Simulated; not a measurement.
Input (RPA@PBE/cc-pVTZ):

Input:
```yaml
crystal:
  periodic: [false, false, false]
  atoms:
    - {symbol: O, position_ang: [1.18305207, 0.34569777, 0.00221414]}
    - {symbol: C, position_ang: [-0.01560079, 0.64877161, -0.00691488]}
    - {symbol: C, position_ang: [-0.95954357, -0.64362375, 0.00203245]}
    - {symbol: H, position_ang: [-0.38234312, -1.58832861, 0.01484689]}
    - {symbol: H, position_ang: [-1.61996547, -0.59478565, 0.87932223]}
    - {symbol: H, position_ang: [-1.61124183, -0.61335505, -0.88258769]}
basis:
  gaussian:
    orbitals: cc-pVTZ
hamiltonian:
  xc: pbe
total_charge: -1
magnetization: {spin_polarized: false}
correlation: {method: rpa, electrons: outside_noble_gas}
```

Output:

```
Functional definition: PBE
integrals: 0.10 GiB planned
766 factors; integrals over basis functions are off by at most 1.1e-3 eV
mean field: 0.44 GiB planned
mean field evaluation 1: about -4161.4305 eV, gradient 3.6e1 eV
mean field evaluation 2: about -4161.4264 eV, gradient 3.6e1 eV
mean field evaluation 4: about -4164.1523 eV, gradient 1.8e1 eV
mean field evaluation 8: about -4164.6941 eV, gradient 1.2e-1 eV
mean field evaluation 16: about -4164.6937 eV, gradient 3.1e-5 eV
mean field -4164.69369915 eV, -153.0496705131 hartree, gradient 5.2e-6 eV, S^2 0.000000; 0 other end points of the search recorded, 0 dependent functions left out
3 core orbitals not correlated
reference -4143.56274478 eV, -152.2731222629 hartree; 9, 9 occupied and 120, 120 virtual orbitals, 766 factors
Total energy: -4168.67145854 eV, -153.1958504743 hartree
```
